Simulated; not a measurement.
**Cohesive energy of B20 (FeSi-type) FeSi at several levels of theory**

No measured value is used here.

| level (code) | value (eV/atom) | cell (Å³/atom) |
|---|---|---|
| LDA | 6.58 | 10.42 |
| PBE | 5.25 | 11.00 |
| PBEsol-D3(BJ) | ___ | 10.39 |
| r²SCAN+rVV10 | 5.17 | 10.61 |
| PBE0 | 4.02 | 10.50 |

Question: Complete the blanks.

Answer: 
- PBEsol-D3(BJ), value (eV/atom): 6.38

Free atoms are spin-polarised, in the lowest state found; at levels without +SOC their spin–orbit coupling is left out.  PBE0: the free atom's electronic state is in doubt. Each level is taken at its own relaxed cell. Cutoffs and k meshes differ between the levels. The program's density-functional and Hartree–Fock values are scalar-relativistic unless marked +SOC, with PAW data made under PBE.
